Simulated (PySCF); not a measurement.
**How the functional moves excitation energies**

Compound: C₄H₃F.
SMILES: `FC=C1C=C1`

Linear-response calculations in the def2-SVPD basis (PySCF; singlets by full response, triplets Tamm–Dancoff, core orbitals frozen in the response; HF means time-dependent Hartree–Fock). 'Strongest' is the level of largest summed f among the singlets computed (10 roots, of which the last may lack a degenerate partner); it can jump between rows when another state enters that window. S1 is the lowest singlet of each run and needn't be the same state throughout; f(S1) is that of one state. Geometry: PBE0-D3(BJ)/def2-SVP; no solvent, vibrations or thermal averaging.

```json
{"functional": "LDA", "kind": "LDA", "S1 (eV)": "3.20", "f(S1)": "0.006", "strongest (eV)": "6.95", "T1 (eV)": "2.60", "HOMO (eV)": "-5.06", "gap (eV)": "2.86", "ionisation energy, ΔSCF (eV)": "8.50"}
{"functional": "PBE", "kind": "GGA", "S1 (eV)": "3.24", "f(S1)": "0.007", "strongest (eV)": "6.95", "T1 (eV)": "2.54", "HOMO (eV)": "-4.86", "gap (eV)": "2.92", "ionisation energy, ΔSCF (eV)": "8.21"}
{"functional": "B3LYP", "kind": "global hybrid, 20% exact exchange", "S1 (eV)": "3.78", "f(S1)": "0.011", "strongest (eV)": "7.09", "T1 (eV)": "2.91", "HOMO (eV)": "-5.78", "gap (eV)": "4.67", "ionisation energy, ΔSCF (eV)": "8.26"}
{"functional": "BHandHLYP", "kind": "global hybrid, 50% exact exchange", "S1 (eV)": "4.50", "f(S1)": "0.019", "strongest (eV)": "7.31", "T1 (eV)": "3.27", "HOMO (eV)": "-6.94", "gap (eV)": "7.23", "ionisation energy, ΔSCF (eV)": "8.08"}
{"functional": "CAM-B3LYP", "kind": "range-separated hybrid", "S1 (eV)": "4.27", "f(S1)": "0.015", "strongest (eV)": "7.20", "T1 (eV)": "3.20", "HOMO (eV)": "-7.28", "gap (eV)": "7.61", "ionisation energy, ΔSCF (eV)": "8.28"}
{"functional": "wB97X-D", "kind": "range-separated hybrid", "S1 (eV)": "4.27", "f(S1)": "0.014", "strongest (eV)": "7.26", "T1 (eV)": "3.26", "HOMO (eV)": "-7.79", "gap (eV)": "8.85", "ionisation energy, ΔSCF (eV)": "8.23"}
{"functional": "LC-wPBE", "kind": "range-separated hybrid", "S1 (eV)": "4.76", "f(S1)": "0.020", "strongest (eV)": "7.36", "T1 (eV)": "3.38", "HOMO (eV)": "-8.59", "gap (eV)": "10.18", "ionisation energy, ΔSCF (eV)": "8.31"}
{"functional": "HF", "kind": "Hartree–Fock", "S1 (eV)": "5.39", "f(S1)": "0.042", "strongest (eV)": "7.55", "T1 (eV)": "3.37", "HOMO (eV)": "-8.30", "gap (eV)": "10.80", "ionisation energy, ΔSCF (eV)": "not settled"}
```

Problem. What does PBE0 (global hybrid, 25% exact exchange) give?

Solution. S1 (eV) 3.94, f(S1) 0.012, strongest (eV) 7.21, T1 (eV) 2.96, HOMO (eV) -5.97, gap (eV) 5.12, ionisation energy, ΔSCF (eV) 8.22. S1 runs from 3.20 eV (LDA) to 5.39 eV (HF), a spread of 2.19 eV, while the orbital gap spreads over 7.9 eV. Along PBE (0%), B3LYP (20%), PBE0 (25%), BHandHLYP (50%), HF (100%) S1 rises with the share of exact exchange. −ε(HOMO) comes closest to its own ΔSCF ionisation energy with LC-wPBE (+0.28 eV) and misses most with LDA (-3.44 eV). 'Not settled' means that the ion's SCF failed to converge or may have ended in another state than the lowest.

Cost: 9 timed runs behind this (inputs of 8 atoms) took 3.4 to 26 s of wall time each (median 16 s), on one thread of Arm Neoverse V1. Among them: TDDFT HF/def2-SVPD, 3.4 s; TDDFT BHandHLYP/def2-SVPD, 13 s; TDDFT B3LYP/def2-SVPD, 13 s; TDDFT wB97X-D/def2-SVPD, 17 s; TDDFT LDA/def2-SVPD, 19 s; TDDFT PBE/def2-SVPD, 26 s. Each time covers all that its run computed. The hosts were shared, so the times are rough.
